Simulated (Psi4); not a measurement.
# wB97X-D/cc-pVDZ (sweep point 4) run of C2H7Al (SMILES [CH3][AlH][CH3])

What is the vertical ionisation energy of C2H7Al at wB97X-D/cc-pVDZ (sweep point 4)? 

Program for the calculation: Psi4 1.11.

4 further runs of the same task are left out: 4 set aside as unsound or not needed.

### 1 Starting point

C2H7Al: 10 atoms, total charge 0, spin state singlet. SMILES: `[CH3][AlH][CH3]`. The coordinates come from a PBE0-D4/def2-TZVP relaxation.

Bond lengths: C1–Al2 1.954 Å, Al2–C3 1.954 Å, C1–H4 1.095 Å, C1–H5 1.092 Å, C1–H6 1.096 Å, Al2–H7 1.595 Å, C3–H8 1.093 Å, C3–H9 1.095 Å, C3–H10 1.096 Å. Some angles: C1–Al2–C3 121.2°, C1–Al2–H7 120.2°, C3–Al2–H7 118.5°, Al2–C1–H4 111.1°, Al2–C1–H5 113.4°, Al2–C1–H6 110.4°, Al2–C3–H8 113.4°, Al2–C3–H9 111.0°, Al2–C3–H10 110.5°, H4–C1–H5 108.0°.

### 2 The energy at wB97X-D/cc-pVDZ (sweep point 4)

Contents of input.in:

```
memory 1600 MB

molecule m {
  C     -1.219100     0.923600    -0.783300
  Al     0.496800     0.021800    -0.536400
  C      0.903900    -0.949000     1.109700
  H     -2.054000     0.233200    -0.621200
  H     -1.337000     1.368500    -1.773800
  H     -1.340300     1.723700    -0.043600
  H      1.605700     0.078800    -1.681200
  H      0.069000    -0.980000     1.814000
  H      1.201900    -1.980900     0.894300
  H      1.756300    -0.490900     1.624500
  units angstrom
  symmetry c1
}

set {
  puream               true
  scf_type             pk
  dft_radial_points    50
  dft_spherical_points 194
}

e, wfn = energy("wb97x-d/cc-pVDZ", return_wfn=True)
print_variables()
```

Launch:

```
$ psi4 -n 1 input.in input.out
```

input.out:

```text
[...]
  Running in c1 symmetry.
[...]
  Nuclear repulsion =   96.450436935966493
[...]
  Multiplicity = 1
[...]
  Nalpha       = 16
  Nbeta        = 16
[...]
    Number of basis functions: 81
[...]
   @RKS iter   1:  -322.53840378091797   -6.38424e-01   8.99609e-03 DIIS/ADIIS
[...]
   @RKS iter   7:  -322.82072726908689   -7.32353e-08   6.25980e-07 DIIS
[...]
    Orbital Energies [Eh]
    ---------------------
    Doubly Occupied:
       1A    -56.174305     2A    -10.263561     3A    -10.263109
       4A     -4.229586     5A     -2.773819     6A     -2.765483
       7A     -2.764962     8A     -0.774012     9A     -0.764049
      10A     -0.478847    11A     -0.472471    12A     -0.470429
      13A     -0.465011    14A     -0.464696    15A     -0.356471
      16A     -0.351100
[...]
  @RKS Final Energy:  -322.82072726908689
   => Energetics <=
    Nuclear Repulsion Energy =             96.4504369359664935
    One-Electron Energy =                -635.5347493284440361
    Two-Electron Energy =                 238.7925980455528361
    DFT Exchange-Correlation Energy =     -22.5263572912931451
    Empirical Dispersion Energy =          -0.0026556308690538
    VV10 Nonlocal Energy =                  0.0000000000000000
    Total Energy =                       -322.8207272690868876
[...]
 Multipole Moments:
 ------------------------------------------------------------------------------------
     Multipole            Electronic (a.u.)      Nuclear  (a.u.)        Total (a.u.)
 ------------------------------------------------------------------------------------
 L = 1.  Multiply by 2.5417464519 to convert [e a0] to [Debye]
 Dipole X            :          1.2823009           -1.4775832           -0.1952823
 Dipole Y            :          0.0785693           -0.0876992           -0.0091299
 Dipole Z            :         -1.4971589            1.7012199            0.2040610
 Magnitude           :                                                    0.2825941
[...]
```

It took 11 s on 1 thread of AMD EPYC 7R43 (Zen 3), shared host; peak memory 0.59 GiB.

### 3 The doublet cation

Changes to input.in since step 2:

```diff
@@ -1,4 +1,5 @@
-memory 1600 MB
+memory 1600 mb
 
-molecule m {
+molecule {
+  1 2
   C     -1.219100     0.923600    -0.783300
@@ -13,3 +14,2 @@
   H      1.756300    -0.490900     1.624500
-  units angstrom
   symmetry c1
@@ -18,2 +18,4 @@
 set {
+  basis                cc-pVDZ
+  reference            uks
   puream               true
@@ -22,5 +24,6 @@
   dft_spherical_points 194
+  maxiter              100
 }
 
-e, wfn = energy("wb97x-d/cc-pVDZ", return_wfn=True)
+E = energy("wb97x-d")
 print_variables()
```

Launch:

```
$ psi4 input.in input.out -n 1
```

input.out:

```text
[...]
  Running in c1 symmetry.
[...]
  Nuclear repulsion =   96.450436935966493
[...]
  Multiplicity = 2
[...]
  Nalpha       = 16
  Nbeta        = 15
[...]
    Number of basis functions: 81
[...]
   @UKS iter   1:  -322.16735192587367   -2.67372e-01   8.44406e-03 ADIIS/DIIS
[...]
   @UKS iter  16:  -322.44530111707928    3.12908e-08   3.35181e-07 DIIS
[...]
   @S^2 Observed:                7.621939423E-01
[...]
    Orbital Energies [Eh]
    ---------------------
    Alpha Occupied:
       1A    -56.448327     2A    -10.491126     3A    -10.484315
       4A     -4.500590     5A     -3.042827     6A     -3.040915
       7A     -3.034461     8A     -0.994452     9A     -0.980321
      10A     -0.759204    11A     -0.687406    12A     -0.682974
      13A     -0.675929    14A     -0.670839    15A     -0.634950
      16A     -0.586250
    Alpha Virtual:
      17A     -0.179376    18A     -0.102760    19A     -0.069960
      20A     -0.032251    21A      0.013481    22A      0.022610
      23A      0.028723    24A      0.032430    25A      0.044966
[...]
  @UKS Final Energy:  -322.44530111707928
   => Energetics <=
    Nuclear Repulsion Energy =             96.4504369359664935
    One-Electron Energy =                -627.9113296461775917
    Two-Electron Energy =                 231.3708127754731834
    DFT Exchange-Correlation Energy =     -22.3525655514723418
    Empirical Dispersion Energy =          -0.0026556308690538
    VV10 Nonlocal Energy =                  0.0000000000000000
    Total Energy =                       -322.4453011170793388
[...]
 Multipole Moments:
 ------------------------------------------------------------------------------------
     Multipole            Electronic (a.u.)      Nuclear  (a.u.)        Total (a.u.)
 ------------------------------------------------------------------------------------
 L = 1.  Multiply by 2.5417464519 to convert [e a0] to [Debye]
 Dipole X            :          1.8647580           -1.4775832            0.3871748
 Dipole Y            :          0.1461016           -0.0876992            0.0584024
 Dipole Z            :         -2.1749926            1.7012199           -0.4737727
 Magnitude           :                                                    0.6146346
[...]
```

It took 16 s on 1 thread of AMD EPYC 7R43 (Zen 3), shared host; peak memory 0.6 GiB.

### 4 Results

At wB97X-D/cc-pVDZ (sweep point 4):

| quantity | value |
| --- | --- |
| singlet C2H7Al: total energy | -322.82073 Eh |
| singlet C2H7Al: dipole moment | 0.72 D |
| singlet C2H7Al: HOMO energy | -9.55 eV |
| singlet C2H7Al: LUMO energy | 0.90 eV |
| singlet C2H7Al: HOMO–LUMO gap | 10.46 eV |
| singlet C2H7Al: dispersion energy | -6.97 kJ/mol |
| doublet cation: total energy | -322.44530 Eh |
| doublet cation: HOMO energy (highest over α and β) | -15.05 eV |
| doublet cation: LUMO energy (lowest over α and β) | -10.71 eV |
| doublet cation: dispersion energy | -6.97 kJ/mol |
| doublet cation: ⟨S²⟩ | 0.762 |
| vertical ionisation energy (to the doublet cation) | 10.216 eV |

**Reading.** Removing an electron at fixed nuclei costs 10.22 eV (236 kcal/mol). −ε(HOMO) before ionisation, 9.55 eV, is 0.66 eV below this ionisation energy.
